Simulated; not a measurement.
# Molecular dynamics of C₂H₄Cl

Input file:

```yaml
crystal:
  periodic: [false, false, false]
  atoms:
    - { symbol: H, position_ang: [-1.0642, -0.5876, -0.2749] }
    - { symbol: Cl, position_ang: [-2.4345, -1.6288, 0.0595] }
    - { symbol: C, position_ang: [0.043, 0.2137, -0.5068] }
    - { symbol: C, position_ang: [0.8842, 0.4138, 0.4627] }
    - { symbol: H, position_ang: [0.0421, 0.5681, -1.5177] }
    - { symbol: H, position_ang: [0.764, -0.0108, 1.4457] }
    - { symbol: H, position_ang: [1.7655, 1.0316, 0.3316] }
magnetization:
  spin_polarized: true
  initial_magnetization: 1
basis:
  gaussian: { orbitals: def2-SVP }
hamiltonian:
  xc: pbe
  dispersion: d4
md:
  timestep: 0.5
  n_steps: 150
  ensemble: nve
  temperature: 1000.0
  initial_velocities: maxwell_boltzmann
  seed: 272962
```

Command:

```bash
$ dft run input.yaml --threads 1 --pin off --max-ram 2048MiB --backend cpu --events-out ev --progress --plain --runs-dir out
```

It starts from a rough guess of a transition structure, not a stationary point.

Output, in part (step lines, the closing report, with atoms numbered from 0):

```
md step     0: t =     0.00 fs  T =  1000.0 K  F+E_penalty+E_count = -14645.32208776 eV  E_kin = 0.646300 eV  conserved = -14644.67578777 eV  (101 SCF iters)
[... lines left out ...]
Total energy: -14645.14041538 eV, -538.1989834325 hartree
Atom 0 at    -0.204662    -0.915307    -1.214347 Å, force     0.083622     2.724948     1.771347 eV/Å
Atom 1 at    -2.388002    -1.579008     0.096854 Å, force     0.337217     0.247173    -0.093291 eV/Å
Atom 2 at     0.038698     0.165387    -0.640236 Å, force     0.237031    -2.652197    -0.653426 eV/Å
Atom 3 at     0.725515     0.315174     0.528721 Å, force    -1.661229    -0.816729    -2.525668 eV/Å
Atom 4 at    -0.056451     1.109977    -1.175151 Å, force    -0.346546     0.037017    -0.902116 eV/Å
Atom 5 at     0.828641    -0.406596     1.270026 Å, force     0.405195    -1.854143     1.592244 eV/Å
Atom 6 at     1.246697     1.212992     0.593786 Å, force     0.944710     2.313930     0.810910 eV/Å
Dipole moment:     0.544533     0.326041    -0.049025 e Å
```

The steps, from the saved trajectory:

| time (fs) | T (K) | potential energy less start (eV) | conserved less start (meV/atom) |
| --- | --- | --- | --- |
| 0 | 1000 | 0.000 | 0.00 |
| 2.5 | 1205 | -0.133 | -0.05 |
| 5 | 842 | 0.101 | -0.24 |
| 7.5 | 583 | 0.269 | -0.14 |
| 10 | 694 | 0.198 | 0.00 |
| 12.5 | 538 | 0.299 | 0.06 |
| 15 | 477 | 0.339 | 0.16 |
| 17.5 | 826 | 0.113 | 0.05 |
| 20 | 1128 | -0.086 | -0.39 |
| 22.5 | 955 | 0.028 | -0.23 |
| 25 | 1103 | -0.071 | -0.68 |
| 27.5 | 452 | 0.353 | -0.14 |
| 30 | 612 | 0.248 | -0.35 |
| 32.5 | 859 | 0.084 | -1.03 |
| 35 | 738 | 0.166 | -0.51 |
| 37.5 | 885 | 0.071 | -0.47 |
| 40 | 623 | 0.242 | -0.27 |
| 42.5 | 1096 | -0.065 | -0.50 |
| 45 | 1012 | -0.012 | -0.56 |
| 47.5 | 835 | 0.102 | -0.74 |
| 50 | 686 | 0.200 | -0.37 |
| 52.5 | 413 | 0.378 | -0.15 |
| 55 | 850 | 0.094 | -0.54 |
| 57.5 | 884 | 0.070 | -0.71 |
| 60 | 787 | 0.135 | -0.28 |
| 62.5 | 1140 | -0.095 | -0.68 |
| 65 | 845 | 0.098 | -0.25 |
| 67.5 | 1129 | -0.088 | -0.71 |
| 70 | 474 | 0.340 | 0.05 |
| 72.5 | 1086 | -0.065 | -1.27 |
| 75 | 719 | 0.182 | -0.03 |

All steps were run. The conserved energy stayed within 1.3 meV per atom of its start (net change -0.029 meV per atom), so the integration is sound. A run of 0.075 ps of so small a system gives no equilibrium averages.

The planned step would form H1–C3 and break H1–Cl2. These pairs go: H1–C3 1.39 → 1.25 Å, H1–Cl2 1.75 → 2.63 Å. In the last frame they stand as after the step (other bonds may differ from the relaxed reactants and products). It ends as C2H4 + Cl. Pairs count as bonded within 1.25 times the sum of covalent radii (0.12 Å more for H–H).

Last frame:

```xyz
7
Properties=species:S:1:pos:R:3
H -0.205 -0.915 -1.214
Cl -2.388 -1.579 0.097
C 0.039 0.165 -0.640
C 0.726 0.315 0.529
H -0.057 1.110 -1.175
H 0.829 -0.407 1.270
H 1.247 1.213 0.594
```

Time of the run: 5.3 min on 1 thread of Intel(R) Xeon(R) 6975P-C (Granite Rapids) (shared host), peak memory 0.15 GiB.
